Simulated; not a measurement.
Reaction: CH3Cl (chloromethane, SMILES CCl) → CH3 (SMILES [CH3], doublet) + Cl (doublet) (the C-Cl bond breaks)
Each species at its own B3LYP-D3(BJ)/def2-TZVP minimum.

Total energies in hartree. Open shells are spin-unrestricted; no spin-orbit coupling. Correlated methods leave the cores frozen. No relativity.

```csv
species,HF/cc-pV(T+d)Z,CCSD(T)/cc-pV(T+d)Z,HF/cc-pV(Q+d)Z,CCSD(T)/cc-pV(Q+d)Z,CCSDT(Q)/cc-pV(T+d)Z
"1: CH3Cl (chloromethane, SMILES CCl)",-499.14866,-499.56846,-499.15509,-499.60467,-499.56981
"2: CH3 (SMILES [CH3], doublet)",-39.57748,-39.76098,-39.58026,-39.77245,-39.76156
3: Cl (doublet),-459.48556,-459.67356,-459.48916,-459.69449,-459.67440
```

Problem. Work out the bond dissociation energy (enthalpy at 298 K, B3LYP-D3(BJ) rigid-rotor harmonic-oscillator terms) in kcal/mol: take Hartree-Fock from cc-pV(Q+d)Z, extrapolate the CCSD(T) correlation energy as X^-3 (X = 3, 4), and add CCSDT(Q) - CCSD(T) in cc-pV(T+d)Z. The further terms named in the bracket sum to -0.00554 hartree. 1 hartree = 627.51 kcal/mol.

Solution. 
Species 1: correlation (64·(-0.44958) - 27·(-0.41980))/37 = -0.47131; step -0.00135; E1 = -499.15509 + (-0.47131) + (-0.00135) = -499.62775
Species 2: correlation (64·(-0.19219) - 27·(-0.18350))/37 = -0.19853; step -0.00058; E2 = -39.58026 + (-0.19853) + (-0.00058) = -39.77937
Species 3: correlation (64·(-0.20533) - 27·(-0.18800))/37 = -0.21798; step -0.00084; E3 = -459.48916 + (-0.21798) + (-0.00084) = -459.70798
-1·E1 +1·E2 +1·E3 -0.00554 = 0.13486 hartree = 84.6 kcal/mol. From measured enthalpies of formation at 298 K: 83.8 kcal/mol (Active Thermochemical Tables 1.112 (ions: stationary electron), as tabulated in the package chemicals). The calculations leave out spin-orbit terms. The composite differs from it by +0.9 kcal/mol; core, relativistic and spin-orbit terms are not in it.
